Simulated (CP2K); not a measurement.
# PBE/DZVP-MOLOPT-SR-GTH (core potential) run of C2H3Al (ethynylalumane)

What is the vertical singlet–triplet gap of C2H3Al (ethynylalumane) at PBE/DZVP-MOLOPT-SR-GTH (core potential)? 

The calculation is run with CP2K 2026.2.

3 further runs of the same task are left out: 1 that didn't finish, 2 set aside as unsound or not needed. Runs told in other sessions of the task aren't counted.

## (1) Starting point

C2H3Al: 6 atoms, total charge 0, spin state singlet. As SMILES, `C#[C][AlH2]`. The coordinates come from a PBE0-D4/def2-TZVP relaxation.

Bond lengths: C1–C2 1.211 Å, C2–Al3 1.906 Å, C1–H4 1.067 Å, Al3–H5 1.580 Å, Al3–H6 1.580 Å. Angles: C1–C2–Al3 179.9°, C2–C1–H4 180.0°, C2–Al3–H5 118.8°, C2–Al3–H6 118.8°, H5–Al3–H6 122.4°.

## (2) The energy at PBE/DZVP-MOLOPT-SR-GTH (core potential)

qs.inp

```
&GLOBAL
    PROJECT qs
    RUN_TYPE ENERGY
    PRINT_LEVEL MEDIUM
&END GLOBAL

&FORCE_EVAL
    METHOD QS
    &DFT
        BASIS_SET_FILE_NAME BASIS_MOLOPT
        POTENTIAL_FILE_NAME GTH_POTENTIALS
        &QS
            METHOD GPW
            EPS_DEFAULT 1.0E-10
        &END QS
        &MGRID
            CUTOFF 400
            REL_CUTOFF 50
            NGRIDS 4
        &END MGRID
        &POISSON
            PERIODIC NONE
            POISSON_SOLVER MULTIPOLE
        &END POISSON
        &SCF
            SCF_GUESS ATOMIC
            EPS_SCF 1.0E-06
            MAX_SCF 30
            &OT
                MINIMIZER DIIS
                PRECONDITIONER FULL_SINGLE_INVERSE
            &END OT
            &OUTER_SCF
                EPS_SCF 1.0E-06
                MAX_SCF 10
            &END OUTER_SCF
        &END SCF
        &XC
            &XC_FUNCTIONAL PBE
            &END XC_FUNCTIONAL
        &END XC
        &PRINT
            &MOMENTS
                PERIODIC F
                REFERENCE COM
                MAX_MOMENT 1
            &END MOMENTS
            &MO_CUBES
                NLUMO 5
                NHOMO -1
                WRITE_CUBE F
            &END MO_CUBES
            &HIRSHFELD OFF
            &END HIRSHFELD
        &END PRINT
    &END DFT
    &SUBSYS
        &CELL
            ABC 9.6 11.4 9.6
            PERIODIC NONE
        &END CELL
        &COORD
            C      3.957350     4.451600     4.186650
            C      4.484050     5.525000     4.378550
            Al     5.314950     7.213400     4.679750
            H      3.493150     3.506100     4.017350
            H      6.106850     7.893900     3.494250
            H      5.186750     7.881200     6.105750
        &END COORD
        &KIND C
            BASIS_SET DZVP-MOLOPT-SR-GTH-q4
            POTENTIAL GTH-PBE-q4
        &END KIND
        &KIND Al
            BASIS_SET DZVP-MOLOPT-SR-GTH-q3
            POTENTIAL GTH-PBE-q3
        &END KIND
        &KIND H
            BASIS_SET DZVP-MOLOPT-SR-GTH-q1
            POTENTIAL GTH-PBE-q1
        &END KIND
    &END SUBSYS
&END FORCE_EVAL
```

Run with:

```
OMP_NUM_THREADS=1 cp2k.psmp -i qs.inp > qs.out 2>&1
```

Output:

```text
CP2K| version string:                                       CP2K version 2026.2
[...]
 GLOBAL| Method name                                                        CP2K
[...]
 GLOBAL| Run type                                                         ENERGY
[...]
 DFT| Spin restricted Kohn-Sham (RKS) calculation                            RKS
 DFT| Multiplicity                                                             1
[...]
 DFT| Charge                                                                   0
[...]
 FUNCTIONAL| PBE:
 QS| Method:                                                                 GPW
[...]
 QS| Density cutoff [a.u.]:                                                200.0
[...]
 QS| Relative density cutoff [a.u.]:                                        25.0
[...]
                             - Atoms:                                          6
[...]
                             - Spherical basis functions:                     54
[...]
 Number of electrons:                                                         14
[...]
     1 OT DIIS     0.80E-01    1.1     0.19263551       -13.9125478674 -1.39E+01
[...]
    22 OT DIIS     0.80E-01    1.2     0.00000097       -15.0849959426 -1.33E-10
  *** SCF run converged in    22 steps ***
[...]
  Overlap energy of the core charge distribution:               0.00001279784802
  Self energy of the core charge distribution:                -36.54333356561616
  Core Hamiltonian energy:                                     10.81643771145844
  Hartree energy:                                              15.83213019962695
  Exchange-correlation energy:                                 -5.19024308586997
  Total energy:                                               -15.08499594255272
[...]
                     Mulliken Population Analysis
 #  Atom  Element  Kind  Atomic population                           Net charge
       1     C        1          3.955010                              0.044990
       2     C        1          4.094588                             -0.094588
       3     Al       2          3.125675                             -0.125675
       4     H        3          0.971940                              0.028060
       5     H        3          0.926463                              0.073537
       6     H        3          0.926324                              0.073676
 # Total charge                             14.000000                 -0.000000
[...]
  Dipole moment [Debye]
    X= -0.2067190E+00 Y= -0.4423433E+00 Z= -0.7697757E-01  Total=      0.4942933
[...]
 HOMO - LUMO gap [eV] :    4.179552
 ENERGY| Total FORCE_EVAL ( QS ) energy [hartree]            -15.084995942552716
[...]
```

Run time: 28 s. Hardware: 1 thread of Intel Xeon 6975P-C (Granite Rapids), shared host; peak memory 0.89 GiB.

## (3) The triplet at the same level

gas.inp

```
&FORCE_EVAL
 METHOD Quickstep
 &DFT
  BASIS_SET_FILE_NAME BASIS_MOLOPT
  POTENTIAL_FILE_NAME GTH_POTENTIALS
  CHARGE 0
  MULTIPLICITY 3
  SPIN_POLARIZED T
  &QS
   METHOD GPW
   EPS_DEFAULT 1.0E-10
  &END QS
  &MGRID
   CUTOFF 400
   REL_CUTOFF 50
   NGRIDS 4
  &END MGRID
  &POISSON
   PERIODIC NONE
   POISSON_SOLVER MULTIPOLE
  &END POISSON
  &SCF
   SCF_GUESS ATOMIC
   EPS_SCF 1.0E-06
   MAX_SCF 30
   &OT ON
    MINIMIZER DIIS
    PRECONDITIONER FULL_ALL
   &END OT
   &OUTER_SCF
    EPS_SCF 1.0E-06
    MAX_SCF 8
   &END OUTER_SCF
  &END SCF
  ! functional
  &XC
   &XC_FUNCTIONAL PBE
   &END XC_FUNCTIONAL
  &END XC
  &PRINT
   &MOMENTS
    PERIODIC F
    REFERENCE COM
    MAX_MOMENT 1
   &END MOMENTS
   &MO_CUBES
    NLUMO 1
    NHOMO -1
    WRITE_CUBE F
   &END MO_CUBES
   &HIRSHFELD OFF
   &END HIRSHFELD
  &END PRINT
 &END DFT
 ! structure
 &SUBSYS
  &CELL
   ABC [angstrom] 9.6 11.4 9.6
   PERIODIC NONE
  &END CELL
  &COORD
   C     -0.792800    -1.637600    -0.298100
   C     -0.266100    -0.564200    -0.106200
   Al     0.564800     1.124200     0.195000
   H     -1.257000    -2.583100    -0.467400
   H      1.356700     1.804700    -0.990500
   H      0.436600     1.792000     1.621000
  &END COORD
  &TOPOLOGY
   &CENTER_COORDINATES
   &END CENTER_COORDINATES
  &END TOPOLOGY
  &KIND C
   BASIS_SET DZVP-MOLOPT-SR-GTH-q4
   POTENTIAL GTH-PBE-q4
  &END KIND
  &KIND Al
   BASIS_SET DZVP-MOLOPT-SR-GTH-q3
   POTENTIAL GTH-PBE-q3
  &END KIND
  &KIND H
   BASIS_SET DZVP-MOLOPT-SR-GTH-q1
   POTENTIAL GTH-PBE-q1
  &END KIND
 &END SUBSYS
&END FORCE_EVAL
&GLOBAL
 PROJECT gas
 RUN_TYPE ENERGY
 PRINT_LEVEL MEDIUM
&END GLOBAL
```

Run with:

```
OMP_NUM_THREADS=1 cp2k.psmp -i gas.inp > gas.out 2>&1
```

Output:

```text
CP2K| version string:                                       CP2K version 2026.2
[...]
 GLOBAL| Method name                                                        CP2K
[...]
 GLOBAL| Run type                                                         ENERGY
[...]
 DFT| Spin unrestricted (spin-polarized) Kohn-Sham calculation               UKS
 DFT| Multiplicity                                                             3
[...]
 DFT| Charge                                                                   0
[...]
 FUNCTIONAL| PBE:
 QS| Method:                                                                 GPW
[...]
 QS| Density cutoff [a.u.]:                                                200.0
[...]
 QS| Relative density cutoff [a.u.]:                                        25.0
[...]
                             - Atoms:                                          6
[...]
                             - Spherical basis functions:                     54
[...]
 Number of electrons:                                                          8
[...]
     1 OT DIIS     0.15E+00    1.9     0.11041787       -13.8683761635 -1.39E+01
[...]
    13 OT DIIS     0.15E+00    2.1     0.00000054       -14.9374030430 -1.49E-10
  *** SCF run converged in    13 steps ***
[...]
  Overlap energy of the core charge distribution:               0.00001279784802
  Self energy of the core charge distribution:                -36.54333356561616
  Core Hamiltonian energy:                                     10.81880840002425
  Hartree energy:                                              15.91151802888576
  Exchange-correlation energy:                                 -5.12440870410480
  Total energy:                                               -14.93740304296293
[...]
                     Mulliken Population Analysis
 #  Atom  Element  Kind  Atomic population (alpha,beta) Net charge  Spin moment
       1     C        1         2.216519     1.683472     0.100009     0.533047
       2     C        1         2.080156     1.915551     0.004293     0.164606
       3     Al       2         2.150163     1.221179    -0.371342     0.928983
       4     H        3         0.478717     0.482544     0.038738    -0.003827
       5     H        3         0.537221     0.348604     0.114175     0.188616
       6     H        3         0.537224     0.348649     0.114127     0.188575
 # Total charge and spin        8.000000     6.000000    -0.000000     2.000000
[...]
  Dipole moment [Debye]
    X= -0.6985227E+00 Y= -0.1436348E+01 Z= -0.2544349E+00  Total=      1.6173336
[...]
 HOMO - LUMO gap [eV] :    0.456389
 ENERGY| Total FORCE_EVAL ( QS ) energy [hartree]            -14.937403042962929
[...]
```

Wall time 2.6 min (1 thread of Intel Xeon 6975P-C (Granite Rapids), shared host); peak memory 1.1 GiB.

## (4) What came out

At PBE/DZVP-MOLOPT-SR-GTH (core potential):

| quantity | value |
| --- | --- |
| singlet: total energy | -15.08500 Eh |
| singlet: dipole moment | 0.49 D |
| singlet: HOMO energy | -6.63 eV |
| singlet: LUMO energy | -2.45 eV |
| singlet: HOMO–LUMO gap | 4.18 eV |
| triplet: total energy | -14.93740 Eh |
| triplet: dipole moment | 1.62 D |
| triplet: HOMO energy (highest over α and β) | -3.01 eV |
| triplet: ⟨S²⟩ | 2.007 |
| vertical energy of the triplet above the singlet | 4.016 eV |

What this shows: At this shape the triplet lies 4.02 eV (93 kcal/mol) above the singlet.
